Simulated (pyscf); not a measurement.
Four-centre exchange: [H₃C–Al–Cl]• (SMILES [CH3][Al][Cl]) + H₂ (SMILES [H][H]) → HCl (SMILES Cl) + [H₃C–AlH]• (SMILES [CH3][AlH])

Gas phase, doublet surface, charge 0. Bonds broken: Cl1–Al2, H3–H4. Bonds formed: Cl1–H3, Al2–H4. Optimised with ωB97X-D3(BJ)/def2-SVP in PySCF.

Transition state (Å):

```xyz
8

Cl     1.9591     1.5513     0.9313
Al    -0.5721     1.2399     0.7493
H      1.1661     1.7152    -0.2106
H     -0.0442     1.7444    -0.7582
C     -0.7805    -0.7105     0.8999
H     -1.7158    -1.0367     0.4132
H      0.0608    -1.2190     0.3993
H     -0.8142    -1.0482     1.9482
```

One imaginary mode, 549i cm⁻¹; descent along it reached the two sides named, in the forms told below.

```json
[
 {"bond": "Cl1–Al2", "change": "breaks", "reactant side (Å)": "2.132", "saddle": "2.557", "product side": "2.9"},
 {"bond": "H3–H4", "change": "breaks", "reactant side (Å)": "0.762", "saddle": "1.329", "product side": "2.7"},
 {"bond": "Cl1–H3", "change": "forms", "reactant side (Å)": "3.0", "saddle": "1.400", "product side": "1.288"},
 {"bond": "Al2–H4", "change": "forms", "reactant side (Å)": "2.7", "saddle": "1.675", "product side": "1.620"}
]
```

Electronic energies relative to the separated reactants (eV):

| level | barrier | reaction energy | reverse barrier |
|---|---|---|---|
| ωB97X-D3(BJ)/def2-TZVP | 1.58 | +1.76 | -0.18 |
| PBE/def2-TZVP | 1.29 | +1.65 | -0.36 |
| r²SCAN/def2-TZVP | 1.39 | +1.75 | -0.36 |
| B3LYP-D3(BJ)/def2-TZVP | 1.51 | +1.69 | -0.18 |
| PBE0-D3(BJ)/def2-TZVP | 1.36 | +1.66 | -0.30 |
| M06-2X/def2-TZVP | 1.61 | +1.81 | -0.21 |
| ωB97M-D3(BJ)/def2-TZVP | 1.53 | +1.66 | -0.13 |
| HF/def2-TZVP | 1.98 | +1.56 | 0.42 |

With ωB97M-D3(BJ)/def2-TZVP energies and thermal terms (ideal gas, 1 atm, RRHO with modes under 100 cm⁻¹ raised to 100, one conformer, R ln 2 for chiral ones without a mode under 150 cm⁻¹), in eV:

```
T (K)   ΔH‡   ΔG‡     ΔH     ΔG
-----  ----  ----  -----  -----
298    1.53  1.89  +1.66  +1.60
600    1.50  2.28  +1.64  +1.54
900    1.49  2.67  +1.63  +1.50
1200   1.50  3.06  +1.62  +1.46
```

On the product side the descent ends in a complex, 0.28 eV under the separated species and 0.10 eV under the saddle at ωB97X-D3(BJ)/def2-TZVP. At ωB97X-D3(BJ)/def2-TZVP, B3LYP-D3(BJ), PBE0-D3(BJ), M06-2X, ωB97M-D3(BJ) the saddle lies under the separated products, which points to a path from their complex (located at ωB97X-D3(BJ) alone), and parting the products costs more than the saddle. At PBE and r²SCAN, in single points on another level's saddle, this geometry lies 0.36 eV under the separated products; without the complex's energy at these levels, whether a reverse barrier from it remains is open. One saddle was located; it need not be the lowest between these sides.
